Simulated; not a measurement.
# AlSiH (singlet): inputs that go wrong at angle Al2–Si1–H3 = 78.2°

2 inputs are run for AlSiH (singlet) as typed; the log has to tell whether the result can be used and what must change.

The runs use an electronic-structure code, Gaussian basis; the settings change from run to run.

### Step 1. The geometry

The geometry derives from a PBE0/def2-TZVP stationary point (not a proven minimum). One angle is set to the value named; bond lengths are kept.

3 atoms, charge 0, spin multiplicity 1.

Atoms are counted from 1 here; the program's logs count them from 0.

Bond lengths: Si1–Al2 2.647 Å, Si1–H3 1.545 Å. Angles: Al2–Si1–H3 78.2°.

### Step 2. Attempt 1

in.yaml reads:

```yaml
crystal:
  periodic: [false, false, false]
  atoms:
    - {symbol: Si, position_ang: [0.000000, -0.066010, 1.277710]}
    - {symbol: Al, position_ang: [0.000000, 0.014357, -1.367591]}
    - {symbol: H, position_ang: [0.000000, 1.455013, 1.006598]}
basis:
  gaussian: {orbitals: cc-pVDZ}
hamiltonian: {xc: pbe}
correlation: {active_space: {window: {electrons: 2, orbitals: 2}}}
scf: {omitted_lower_state_checks: [cluster_reference]}
```

Launch:

```sh
$ dft run in.yaml --threads 1 --pin off --events-out ev --progress --plain --max-ram 2393MiB
```

What it wrote:

```text
Error: invalid value for `correlation.active_space`: it starts from restricted Hartree–Fock orbitals; set hamiltonian.xc: hf without magnetization.spin_polarized
```

Run time: 0.03 s. Hardware: 1 thread of Intel Xeon Platinum 8375C at 2.90GHz, shared host.

Diagnosis: The run was refused. An active space is asked on a functional's orbitals. Cure: start from Hartree-Fock.

### Step 3. Attempt 2

in.yaml reads:

```yaml
crystal:
  periodic: [false, false, false]
  atoms:
    - {symbol: Si, position_ang: [0.000000, -0.066010, 1.277710]}
    - {symbol: Al, position_ang: [0.000000, 0.014357, -1.367591]}
    - {symbol: H, position_ang: [0.000000, 1.455013, 1.006598]}
basis:
  gaussian: {orbitals: 6-31G, point_charges: [{charge: 0.50, position_ang: [4.573, 0.460, -0.365]}]}
magnetization: {spin_polarized: false}
correlation: {method: caspt2, electrons: outside_noble_gas, diis_vectors: 12}
```

The command is unchanged.

What it wrote:

```text
Error: YAML parse error: error: line 10 column 23: unknown variant `caspt2`, expected one of mp2, rpa, ccsd, ccsd_t, bccd, bccd_t, ccsdt, ccsdt_q, ccsdt_q_b, ccsdtq, fci, sc_nevpt2, fic_nevpt4_sd, fic_mrcisd_q, fic_mrcisd_q_relaxed
  --> <input>:10:23
   |
 8 |   gaussian: {orbitals: 6-31G, point_charges: [{charge: 0.50, position_ang: [4.573, 0.46…
 9 | magnetization: {spin_polarized: false}
10 | correlation: {method: caspt2, electrons: outside_noble_gas, diis_vectors: 12}
   |                       ^ unknown variant `caspt2`, expected one of mp2, rpa, ccsd, ccsd_t, bccd, bccd_t, ccsdt, ccsdt_q, ccsdt_q_b, ccsdtq, fci, sc_nevpt2, fic_nevpt4_sd, fic_mrcisd_q, fic_mrcisd_q_relaxed
```

Wall time 0.03 s (1 thread of Intel Xeon Platinum 8375C at 2.90GHz, shared host).

**Diagnosis.** The run was refused. The method's name isn't one that the program knows. To mend it, name one from the list in the message.

### Step 4. Summary

| attempt | level | ended | cause | time |
| --- | --- | --- | --- | --- |
| 1 | CASSCF(2,2)/cc-pVDZ | refused | an active space is asked on a functional's orbitals | 0.03 s |
| 2 | 'caspt2'/6-31G | refused | the method's name isn't one that the program knows | 0.03 s |

2 refused.
